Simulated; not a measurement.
# Reading a saddle point

A first-order saddle point of CH₆FSi, doublet, PBE0-D4/def2-TZVP, with one imaginary mode of 853i cm⁻¹:

```
atom    x (Å)    y (Å)    z (Å)
  F1   0.1829  -0.2244  -0.4228
  C2  -0.5985   0.6420  -1.5934
 Si3   0.6399  -0.6939   1.4543
  H4  -1.6419   0.4981  -1.3445
  H5  -0.2687   0.1545  -2.5012
  H6  -0.2207   1.6450  -1.4439
  H7   1.5494  -1.7283   2.0354
  H8  -0.7422  -0.9426   1.9326
  H9   1.0997   0.6496   1.8835
```

Computed with an electronic-structure code (basis: def2-TZVPP and def2-QZVPP); correlated methods freeze the cores; orbitals are unrestricted. Extrapolation: Hartree–Fock as exp(−7.88 √X), correlation as X^−2.97.

Task: Which contacts change along the imaginary mode, and what lies on either side? (Judge from chemistry; the calculation decides.)

Result: Computed: The step is CH₃F ([CH3][F]) + SiH₃ → SiH₃F ([F][SiH3]) + CH₃, with the molecules in contact on both sides. Shortening one way: F1–Si3; lengthening the same way: F1–C2.
| pair | one side (Å) | saddle (Å) | other side (Å) |
| --- | --- | --- | --- |
| F1–Si3 | 3.21 | 1.99 | 1.60 |
| F1–C2 | 1.38 | 1.65 | 3.38 |

Task: Which side is lower, and how far does the saddle lie above each? (To be estimated.)

Result: By the calculation: The side with F1–Si3 short is lower by 1.708 eV; the saddle lies 2.800 eV above it and 1.092 eV above the other (CCSD(T) at an estimated basis limit (MP2 extrapolated from triple and quadruple zeta, plus CCSD(T) − MP2 in triple zeta); electronic energies).

The T1 diagnostic stays at or below 0.025. ⟨S²⟩ of the unrestricted Hartree–Fock references: 0.75 to 0.78 (a pure state has 0.75).

Radical steps of this kind take place in plasma deposition and etching.

Labels in which every atom is bracketed show which atoms are joined, not bond orders.

For scale, one of the runs: CCSD(T)/def2-TZVPP, 188 basis functions (an equivalent command: `dft run in.yaml --threads 4`). The run took 110 s on 4 CPU threads (shared host), with 5 GiB of host memory at its peak.
